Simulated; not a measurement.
Compare A (`C=C1CC(=O)O1`) with its isomer B (`C#CCOC=O`).

Computed with an electronic-structure code on PBE0-D4/def2-TZVP structures; ΔE is electronic, products minus reactants. CCSD(T)/CBS is the MP2 limit (def2-TZVPP, def2-QZVPP) plus CCSD(T) − MP2 in def2-TZVPP, frozen cores. Functionals use def2-TZVPP. B3LYP here is the variant with VWN-RPA as its local correlation; programs differ in this. Each species was taken in one conformer, which may not be the lowest.

(1) Which is lower in electronic energy at CCSD(T)/CBS, and by how much? (Estimate.)

(2) Give E(B) − E(A) in kcal/mol with ωB97M-V, PBE0-D4, MP2/def2-TZVPP, HF/def2-TZVPP, B2PLYP, B3LYP, PBE-D4. (Estimate.)

Largest T1 diagnostic: 0.015.

## Answers

(1) The calculation gave: A, by 22.2 kcal/mol.

(2) Computed: ωB97M-V 25.2, PBE0-D4 29.6, MP2/def2-TZVPP 21.9, HF/def2-TZVPP 19.0, B2PLYP 21.7, B3LYP 22.7, PBE-D4 29.0. None reverses the order clearly.

In def2-TZVPP, CCSD(T) changes the Hartree–Fock value by +3.7 kcal/mol (the triples alone add +0.4 kcal/mol) and MP2 changes it by +2.9 kcal/mol.

Wall-clock times of runs on species here (10 atoms): PBE-D4/def2-TZVPP single point (2 runs), 2.3 to 2.9 s each on 2 to 4 threads; PBE0-D4/def2-TZVP vibrational analysis, 2.5 min on 4 threads. They ran on AMD EPYC 7R13 or Arm Neoverse V1. The hosts were shared, and the program was a development build.
